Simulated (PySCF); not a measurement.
A species of formula C6H8 has this rotational fingerprint, computed with PBE0/def2-SVPD in PySCF (dipole) on a GFN2-xTB geometry, gas phase:

* Rotational constants: A = 7606, B = 2004, C = 1709 MHz
* Dipole components: |μa| = 0.85 D, |μb| = 0.02 D, |μc| = 0.13 D
* Inertial defect: -22.87 u·Å²
* κ: -0.90

Question: Which candidate fits, each taken in the one conformer that was computed?
A. `[CH:1]#[C:2]/[CH:3]=[CH:4]\[CH2:5][CH3:6]` with C3–C4–C5–C6 122°
B. `C=C=C=C(C)C`
C. `CC#CC1CC1`
D. 1-hexen-3-yne, `C=CC#CCC`

Answer: A. It is C#C/C=C\CC, an asymmetric top, point group C1. The candidates at the same level (rigid rotor, commonest isotopes):

```json
{"SMILES": "C=CC#CCC", "A (MHz)": "12043", "B (MHz)": "1469", "C (MHz)": "1331", "μa (D)": "0.66", "μb (D)": "0.09", "μc (D)": "0.00", "Δ (u·Å²)": "-6.29", "point group": "Cs", "rotor": "near-prolate asymmetric top"}
{"SMILES": "C=C=C=C(C)C", "A (MHz)": "8443", "B (MHz)": "1851", "C (MHz)": "1547", "μa (D)": "1.19", "μb (D)": "0.00", "μc (D)": "0.00", "Δ (u·Å²)": "-6.25", "point group": "–", "rotor": "near-prolate asymmetric top"}
{"SMILES": "C#C/C=C\\CC", "A (MHz)": "7606", "B (MHz)": "2004", "C (MHz)": "1709", "μa (D)": "0.85", "μb (D)": "0.02", "μc (D)": "0.13", "Δ (u·Å²)": "-22.87", "point group": "C1", "rotor": "asymmetric top"}
{"SMILES": "CC#CC1CC1", "A (MHz)": "13528", "B (MHz)": "1617", "C (MHz)": "1589", "μa (D)": "0.06", "μb (D)": "0.01", "μc (D)": "0.17", "Δ (u·Å²)": "-31.92", "point group": "–", "rotor": "–"}
```

`C=C=C=C(C)C` has A 11 % too high; `C=CC#CCC` has A 58 % too high; `CC#CC1CC1` has A 78 % too high. No structure here is proved a minimum.

Run times: 4 timed runs behind this (TDDFT PBE0/def2-SVPD; inputs of 14 atoms) took 25 to 34 s of wall time each, on one thread of various Arm Neoverse and Intel Xeon processors (where recorded). Some hosts were shared, so the times are rough.
